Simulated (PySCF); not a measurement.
**Vertical excitation energies**

C4H8S.
InChI=1S/C4H8S/c1-5-4-2-3-4/h4H,2-3H2,1H3

Level of theory: TDDFT CAM-B3LYP/def2-SVPD, vertical, gas phase, core orbitals frozen in the response in PySCF. The structure is a single GFN2-xTB conformer in the gas phase; no vibrational or solvent corrections. Torsions of this conformer, `[CH3:1][S:2][CH:3]1[CH2:4][CH2:5]1`: C1–S2–C3–C4 -148°.

Task: List the vertical singlet excitations with oscillator strengths and describe the spectrum.

Result: 

| state | λ (nm) | E (eV) | f | main configurations (H = HOMO, L = LUMO) |
| --- | --- | --- | --- | --- |
| S1 | 228.2 | 5.43 | 0.0006 | H→L (62%), H→L+1 (13%), H→L+4 (9%) |
| S2 | 198.2 | 6.25 | 0.033 | H→L+1 (49%), H→L (20%), H→L+4 (12%) |
| S3 | 191.3 | 6.48 | 0.012 | H→L+2 (76%) |
| S4 | 185.1 | 6.70 | 0.029 | H→L+3 (76%), H→L+4 (10%) |
| S5 | 170.6 | 7.27 | 0.0063 | H→L+4 (50%), H→L+1 (24%), H→L+3 (14%) |
| S6 | 165.8 | 7.48 | 0.011 | H→L+5 (54%), H→L+9 (21%) |
| S7 | 158.6 | 7.82 | 0.017 | H→L+8 (38%), H→L+7 (31%) |
| S8 | 155.1 | 7.99 | 0.097 | H-1→L (51%), H→L+7 (20%), H→L+6 (9%) |

Triplets, Tamm–Dancoff:

| state | E (eV) | λ (nm) | main configurations (H = HOMO, L = LUMO) |
| --- | --- | --- | --- |
| T1 | 5.00 | 247.8 | H→L (51%), H→L+1 (14%), H→L+4 (12%) |
| T2 | 5.91 | 209.6 | H→L+2 (35%), H→L+4 (13%), H→L (10%) |
| T3 | 6.09 | 203.5 | H→L+1 (37%), H→L (21%), H→L+2 (19%) |

The lowest singlet comes at 228 nm (524 kJ/mol) in the ultraviolet; it is very weak; its leading configuration is HOMO→LUMO (62%). The strongest level in the table is S8 at 7.99 eV (155 nm, f = 0.097). It is the last of those listed, so stronger ones may follow. Löwdin shares by element: HOMO sulfur 68%, carbon 24% or more; LUMO sulfur 48%, hydrogen 14% or more, carbon 13% or more (atoms not listed hold the other 26%). Weighted by f, the mean energy of these states is 7.37 eV. The oscillator strengths of these states sum to 0.206; summed over the whole spectrum of an exact calculation they would give the number of electrons, 48 (Thomas–Reiche–Kuhn). Orbital energies (eV): HOMO-3 -10.90, HOMO-2 -10.20, HOMO-1 -9.70, HOMO -7.64, LUMO 1.27, LUMO+1 1.60, LUMO+2 1.80. Only the lowest 8 singlets were computed, as vertical energies without vibronic structure.

Time and hardware: the TDDFT CAM-B3LYP/def2-SVPD run behind this (13 atoms in its input) took 19 s of wall time on one thread (processor not recorded).
